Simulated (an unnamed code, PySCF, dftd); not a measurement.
System: C$_{3}$H$_{9}$N, charge 0, singlet. C3H9N (N,N-dimethylmethanamine, SMILES CN(C)C).
B3LYP-D3(BJ)/def2-TZVP minimum from the unnamed code:
```xyz
13

N      0.0026     0.0015     0.3690
C      0.0034     1.3852    -0.0654
C      1.1975    -0.6963    -0.0655
C     -1.2022    -0.6896    -0.0484
H     -0.0042     1.4885    -1.1661
H      0.8915     1.8925     0.3148
H     -0.8763     1.8974     0.3273
H      1.2828    -0.7549    -1.1661
H      1.1956    -1.7143     0.3273
H      2.0837    -0.1858     0.3147
H     -1.3035    -0.7477    -1.1477
H     -2.0800    -0.1742     0.3444
H     -1.2003    -1.7076     0.3443
```
Charge 0, spin multiplicity 1.

Property: enthalpy of formation at 298 K (by atomisation, with rigid-rotor harmonic-oscillator terms from PySCF's Hessian at B3LYP-D3(BJ)/def2-TZVP and the atoms' measured values of the G2/97 table; no spin-orbit terms), in kcal/mol. UHF or UKS for unpaired electrons; spin-orbit terms are left out. Correlated methods leave the cores frozen. No relativity. Double hybrids freeze cores in their MP2 part. Where a partner has so few electrons that a lower coupled-cluster level is exact, that level stands in.

Measured: -5.7 kcal/mol, -24.0 kJ/mol (Active Thermochemical Tables 1.112 (ions: stationary electron), as tabulated in the package chemicals); atomic spin-orbit terms, which the calculations lack, would raise the computed values.

| level | program | enthalpy of formation at 298 K (kcal/mol) | error against that value |
|---|---|---|---|
| HF/cc-pVDZ | unnamed code | 315.8 | 321.5 |
| HF/cc-pVTZ | unnamed code | 302.2 | 307.9 |
| PBE/def2-TZVPD | unnamed code | -21.1 | -15.4 |
| r2SCAN-D4/def2-TZVPD | unnamed code + dftd4 | -2.7 | 3.0 |
| B3LYP/def2-TZVPD | unnamed code | -1.1 | 4.6 |
| PBE0-D4/def2-TZVPD | unnamed code + dftd4 | -9.6 | -3.9 |
| r2SCANh/def2-TZVPD | unnamed code | 3.4 | 9.1 |
| CAM-B3LYP-D3(BJ)/def2-TZVPD | unnamed code + dftd3 | -12.7 | -7.0 |
| CAM-B3LYP/def2-TZVPD | unnamed code | -8.9 | -3.2 |
| wB97X-V/def2-TZVPD | unnamed code | -7.3 | -1.6 |
| B2PLYP/def2-TZVPD | unnamed code | 9.0 | 14.7 |
| CCSDT(Q)/cc-pVDZ | unnamed code | 77.7 | 83.4 |
